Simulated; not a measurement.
Counterpoise correction, worked out

The pair of N$_{2}$ (SMILES N#N, atoms 1–2) and CH$_{3}$NO (SMILES NC=O, atoms 3–8), both closed shells, in one local arrangement (a lower one may exist), relaxed at PBE0-D4/def2-TZVP:

| atom | x (Å) | y (Å) | z (Å) |
| --- | --- | --- | --- |
| N1 | -0.4334 | -0.2493 | -2.4830 |
| N2 | -0.0461 | 0.3127 | -3.3314 |
| N3 | -0.3590 | -0.5378 | 0.8767 |
| C4 | 0.4964 | 0.4914 | 1.0519 |
| O5 | 0.9568 | 1.1677 | 0.1641 |
| H6 | -0.6511 | -0.7830 | -0.0550 |
| H7 | -0.7052 | -1.0623 | 1.6586 |
| H8 | 0.7415 | 0.6608 | 2.1182 |

Computed with an electronic-structure code (basis: def2-TZVPPD); correlated methods freeze the cores.

CCSD(T) total energies in eV:

| system | geometry | basis functions | energy |
| --- | --- | --- | --- |
| pair | pair | all | -7592.89242 |
| N$_{2}$ | as in the pair | all (partner as ghosts) | -2976.35323 |
| CH$_{3}$NO | as in the pair | all (partner as ghosts) | -4616.47795 |
| N$_{2}$ | as in the pair | its own | -2976.34250 |
| CH$_{3}$NO | as in the pair | its own | -4616.47325 |
| N$_{2}$ | free (PBE0-D4 minimum) | its own | -2976.34374 |
| CH$_{3}$NO | free (PBE0-D4 minimum) | its own | -4616.47294 |

Task: Work out the interaction energy with and without the counterpoise correction, the superposition error, and the binding energy from the relaxed fragments.

Result: Without correction: -7592.89242 − (-2976.34250) − (-4616.47325) = -0.07667 eV.
With correction (each fragment in the whole basis): -7592.89242 − (-2976.35323) − (-4616.47795) = -0.06124 eV = -1.41 kcal/mol.
The superposition error is the difference, 0.01543 eV, 20 % of the uncorrected value: each fragment borrows its partner's functions.
Deformation from the free shapes: 0.00124 eV for N$_{2}$ and -0.00031 eV for CH$_{3}$NO (a small negative value is possible, since the free shapes are minima of another method).
Binding energy from relaxed fragments: -0.06124 + 0.00124 + (-0.00031) = -0.06031 eV = -1.39 kcal/mol (electronic, without zero-point energy; negative means bound). For comparison, the corrected interaction energy by CCSD(T) at an estimated basis limit (MP2 extrapolated from triple and quadruple zeta, plus CCSD(T) − MP2 in triple zeta) is -0.067 eV; triple zeta with the correction binds less.

The T1 diagnostic stays at or below 0.017.

For scale, one of the runs: CCSD(T)/def2-TZVPPD, 239 basis functions, launched by `dft run in.yaml --threads 4 --pin off --events-out ev --progress --plain --max-ram 9574MiB`. Time: 33 s of wall clock on 4 CPU threads of an Intel Xeon 6975P-C; the host was shared. Peak host memory: 5.2 GiB.
